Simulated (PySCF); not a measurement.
PySCF input:

```python
from pyscf import gto, scf, dft

mol = gto.M(
    atom='''
    O     0.00702152    0.00134342    0.11666744
    H    -0.04995842    0.75929218   -0.47415850
    H    -0.00621371   -0.77003954   -0.45918106
    ''',
    basis='def2-tzvpd',
    charge=0,
    spin=0,
    verbose=4,
)

mf = dft.RKS(mol, xc='m06l').density_fit(auxbasis='def2-universal-jkfit')
mf.grids.level = 4
mf.conv_tol = 1e-9
mf.max_cycle = 100
mf.max_memory = 1500
mf.kernel()
if not mf.converged:
    mf = mf.newton()
    mf.kernel(mf.make_rdm1())
mf.analyze()
```

### Question
Predict the final energy.

### Answer
-76.44582 Eh (M06-L/def2-TZVPD).
